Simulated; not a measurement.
System: spinel CdIn2S4. Method: PBEsol (PAW).

Settings: plane-wave cutoff 520 eV, 6×6×6 k mesh, scalar-relativistic PAW data made under PBE.

Computed at the level's own relaxed cell.

Hill averages of the elastic tensor: K = 72.5 GPa, G = 23.3 GPa. Volume 22.801 Å³/atom, mean atomic mass 67.187 u.

**Question.** Work out the density, the sound velocities of a polycrystal and the elastic Debye temperature at this level.

**Answer.** ρ = 1.66054 × 67.187/22.801 = 4.893 g/cm³. v_l = √[(K + 4G/3)/ρ] = 4.601 km/s and v_t = √(G/ρ) = 2.182 km/s. The mean follows from 3/v_m³ = 1/v_l³ + 2/v_t³: v_m = 2.455 km/s. Θ_D = (ħ/k_B) v_m (6π²/V)^(1/3) = 76.38 K Å s/km × 2.455 × 1.3746 Å⁻¹ = 258 K, counting all atoms of the cell.
